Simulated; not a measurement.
Ge (I4₁/amd, No. 141, 2 atoms in the cell; start mp-1061054; high-pressure phase): properties by level of theory

```tsv
level (code)	lattice constant a (Å)	lattice parameter c (Å)
LDA	___	2.771
PBE	___	2.854
PBEsol	5.126	___
r²SCAN-D4	5.126	2.804
r²SCAN+rVV10	5.129	2.806
```

**Question.** What belongs in the gaps?

**Answer.** 
- LDA, lattice constant a (Å): 5.086
- PBE, lattice constant a (Å): 5.201
- PBEsol, lattice parameter c (Å): 2.794

Caveats: the relaxation could not lower the start's symmetry, so the cell can be a saddle point above a distorted one (LDA, PBE, PBEsol, r²SCAN-D4, r²SCAN+rVV10). The program's density-functional and Hartree–Fock values are scalar-relativistic unless marked +SOC, with PAW data made under PBE.

Static lattice relaxed at zero pressure, not at the pressures where this phase is stable: no zero-point or thermal effects.

A start named mp-… is a Materials Project structure, which need not be a measured phase.
